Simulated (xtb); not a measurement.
xtb input:

```bash
xtb mol.xyz --gfn 2 --sp --chrg 0 --uhf 1
```
mol.xyz:
```
9

N     -0.00536348     0.01082114     1.24195927
C      0.00924693     1.06740937     0.41510040
C     -0.01291185    -1.06001520     0.43354086
C      0.01130691     0.67035162    -0.98668825
C     -0.00283558    -0.68744301    -0.97491892
H      0.01804177     2.07833538     0.79979338
H     -0.02510476    -2.06408540     0.83569978
H      0.02192854     1.33244179    -1.83739377
H     -0.00615967    -1.36425639    -1.81401885
```

Question: Which total energy does the run end on?

Answer: -13.43077 Eh (GFN2-xTB).
